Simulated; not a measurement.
Geometry optimisation, RKS B3LYP/STO-3G.

Input:

```yaml
crystal:
  periodic: [false, false, false]
  atoms:
    - { symbol: O, position_ang: [-0.5948, -1.405, -0.8246] }
    - { symbol: C, position_ang: [0.4854, -0.7769, -0.2205] }
    - { symbol: S, position_ang: [1.1774, -1.9614, 0.925] }
    - { symbol: C, position_ang: [0.1589, 0.5174, 0.4924] }
    - { symbol: C, position_ang: [-0.4979, 1.5109, -0.4918] }
    - { symbol: F, position_ang: [-0.7588, 2.6833, 0.2072] }
    - { symbol: H, position_ang: [-0.3652, -2.2848, -0.9935] }
    - { symbol: H, position_ang: [1.2673, -0.5441, -1.0049] }
    - { symbol: H, position_ang: [0.1535, -2.0086, 1.7997] }
    - { symbol: H, position_ang: [0.9453, 0.9619, 1.0297] }
    - { symbol: H, position_ang: [-0.683, 0.3062, 1.2853] }
    - { symbol: H, position_ang: [0.2215, 1.7675, -1.2606] }
    - { symbol: H, position_ang: [-1.4891, 1.1988, -0.9286] }
basis:
  gaussian: { orbitals: STO-3G }
hamiltonian:
  xc: b3lyp
relax:
  f_tol: 0.02
  max_steps: 40
scf:
  lower_state_search: "off"
```

Launched with:

```bash
$ dft run input.yaml --threads 1 --pin off --max-ram 2048MiB --backend cpu --events-out ev --progress --plain --runs-dir out
```

Task: Where does it end, and by what steps?

Result: The run converged. The force dipped under the threshold on the way, but the program's further checks kept it going. Limits of this set-up: minimal basis. After 8 steps the energy has fallen by 1.240 eV; H7 moved furthest, 0.30 Å.

```tsv
step	energy less start (eV)	largest force component (eV/Å)	accepted
0	0.0000	6.039	yes
1	-1.1250	1.366	yes
2	-1.2169	0.415	yes
3	-1.2341	0.297	yes
4	-1.2342	0.209	yes
5	-1.2391	0.053	yes
6	-1.2396	0.025	yes
7	-1.2399	0.006	yes
8	-1.2400	0.007	yes
```

```xyz
13
Properties=species:S:1:pos:R:3
O -0.770 -1.335 -0.755
C 0.474 -0.826 -0.162
S 1.302 -2.027 0.982
C 0.092 0.522 0.544
C -0.496 1.556 -0.491
F -0.905 2.746 0.144
H -0.439 -2.168 -1.259
H 1.236 -0.611 -0.949
H 0.281 -2.019 1.883
H 0.986 0.949 1.030
H -0.664 0.326 1.324
H 0.283 1.779 -1.262
H -1.358 1.073 -1.014
```

The run took 13 s on 1 thread of Intel(R) Xeon(R) 6975P-C (Granite Rapids) (shared host), peak memory 0.16 GiB.
